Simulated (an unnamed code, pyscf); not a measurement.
H₃Si–SH (SMILES [SiH3]S) → H₃Si–SH (SMILES [SiH3]S), a concerted two-bond exchange on the singlet surface: H–S, H–Si broken, H–S, H–Si formed. Structures and frequencies: ωB97X-D3(BJ)/def2-SVP in PySCF. Wave-function energies: unnamed code, frozen core, RHF or UHF references. In kcal/mol, from the reactant's lowest minimum found.

| level | barrier | reaction energy |
|---|---|---|
| ωB97M-D3(BJ)/def2-TZVP | 119.83 | 0.00 |
| r²SCAN/def2-TZVP | 116.89 | 0.00 |
| CCSD(T)/cc-pV(D+d)Z | 123.79 | 0.00 |
| CCSDT(Q)/cc-pV(D+d)Z | 123.22 | 0.00 |
| CCSD(T)/cc-pV(T+d)Z | 121.07 | 0.00 |
| CCSD(T)/cc-pV(Q+d)Z | 120.31 | 0.00 |

In cc-pV(D+d)Z, going from CCSD(T) to CCSDT(Q) shifts the barrier by -0.57 and the reaction energy by 0.00 kcal/mol. With HF in the quadruple-zeta basis and the correlation energy extrapolated as X⁻³ from X = 3, 4, CCSD(T) gives 119.97 and 0.00; adding the double-zeta shift gives ΔE‡ = 119.40 and ΔE = 0.00 kcal/mol, without core correlation, relativity or geometry relaxation at these levels. The same reactants have a lower exit, to H₂Si=S + H₂ (barrier +54.35 kcal/mol at ωB97M-D3(BJ), against +119.83 kcal/mol here). This is the saddle that the search found; another between the same sides may lie lower.
